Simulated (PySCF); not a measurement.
# Basis-set dependence of population analyses: `CC(C)[N+](=O)[O-]`

Species: C3H7NO2.
Atom-mapped SMILES: `[CH3:1][CH:2]([CH3:3])[N+:4](=[O:5])[O-:6]` (hydrogens: H7, H8, H9 on C1; H10 on C2; H11, H12, H13 on C3)

PBE0 throughout (PySCF), one geometry, spherical d and f functions. Isolated species at its PBE0-D3(BJ)/def2-SVP geometry (one conformer only). Atoms taken as equivalent share a column and are averaged.

Mulliken charges (e):

```csv
basis,functions,C1/C3,C2,N4,O5/O6,H7 (×6),H10
STO-3G,37,-0.237,+0.008,+0.136,-0.164,+0.092,+0.103
6-31G,68,-0.486,-0.043,+0.230,-0.297,+0.194,+0.214
6-31G*,98,-0.536,-0.069,+0.498,-0.387,+0.201,+0.212
def2-SVP,119,-0.048,-0.059,+0.203,-0.248,+0.065,+0.057
"6-311+G(2d,p)",204,-0.544,+0.088,+0.274,-0.220,+0.169,+0.149
def2-TZVP,228,-0.390,-0.003,+0.424,-0.306,+0.141,+0.126
```

IAO charges (e):

```csv
basis,functions,C1/C3,C2,N4,O5/O6,H7 (×6),H10
STO-3G,37,-0.396,-0.100,+0.307,-0.215,+0.144,+0.150
6-31G,68,-0.441,-0.049,+0.501,-0.357,+0.162,+0.172
6-31G*,98,-0.421,-0.043,+0.568,-0.384,+0.154,+0.161
def2-SVP,119,-0.411,-0.037,+0.562,-0.382,+0.150,+0.159
"6-311+G(2d,p)",204,-0.432,-0.041,+0.576,-0.393,+0.158,+0.166
def2-TZVP,228,-0.432,-0.041,+0.579,-0.393,+0.158,+0.166
```

Hirshfeld charges (e):

| basis | functions | C1/C3 | C2 | N4 | O5/O6 | H7 (×6) | H10 |
| --- | --- | --- | --- | --- | --- | --- | --- |
| STO-3G | 37 | -0.040 | +0.056 | +0.209 | -0.175 | +0.023 | +0.026 |
| 6-31G | 68 | -0.100 | +0.038 | +0.249 | -0.207 | +0.046 | +0.048 |
| 6-31G* | 98 | -0.098 | +0.036 | +0.241 | -0.202 | +0.046 | +0.048 |
| def2-SVP | 119 | -0.115 | +0.026 | +0.265 | -0.198 | +0.048 | +0.046 |
| 6-311+G(2d,p) | 204 | -0.113 | +0.014 | +0.223 | -0.186 | +0.051 | +0.054 |
| def2-TZVP | 228 | -0.117 | +0.016 | +0.232 | -0.188 | +0.051 | +0.053 |

Some averages cover members that differ in this geometry, most widely: O5/O6, Mulliken in 6-311+G(2d,p) -0.239 to -0.201; H7 (×6), Mulliken in 6-311+G(2d,p) +0.157 to +0.186 e.

**Question.** Which scheme is steadiest as the basis changes?

**Answer.** Largest range over the bases for any column: Hirshfeld 0.08 e, IAO 0.27 e, Mulliken 0.50 e. Hirshfeld charges move least and Mulliken charges most, counted in e. Without the minimal STO-3G basis the ranges are Hirshfeld 0.04, IAO 0.08, Mulliken 0.50 e.

**Question.** How much do the charges still move between the two largest bases, 6-311+G(2d,p) and def2-TZVP?

**Answer.** At most, over all atoms: Mulliken 0.156 e, IAO 0.003 e, Hirshfeld 0.010 e.

**Question.** What do the same runs give for the total energy, the frontier levels and the dipole moment?

**Answer.** 
```tsv
basis	energy (Eh)	HOMO (eV)	LUMO (eV)	μ (D)
STO-3G	-319.0719	-4.39	2.18	2.70
6-31G	-323.1656	-8.39	-1.64	3.98
6-31G*	-323.2813	-8.21	-1.24	3.65
def2-SVP	-323.0486	-8.36	-1.43	3.68
6-311+G(2d,p)	-323.3887	-8.60	-1.71	3.86
def2-TZVP	-323.4170	-8.54	-1.60	3.75
```

The dipole is fixed by the density alone, so its range of 1.28 D shows that the density itself changes with the basis, not only its division among atoms.

Wall times with 13 atoms in the input: PBE0/STO-3G NMR shielding, 3.1 s; PBE0/6-31G NMR shielding, 5.9 s; PBE0/6-31G* NMR shielding, 8 s; PBE0/def2-SVP NMR shielding, 9.7 s; PBE0/6-311+G(2d,p) NMR shielding, 21 s; PBE0/def2-TZVP NMR shielding, 26 s. They ran on one thread of Arm Neoverse V1. The times give a sense of scale, and aren't a controlled comparison. The hosts were shared with other jobs.
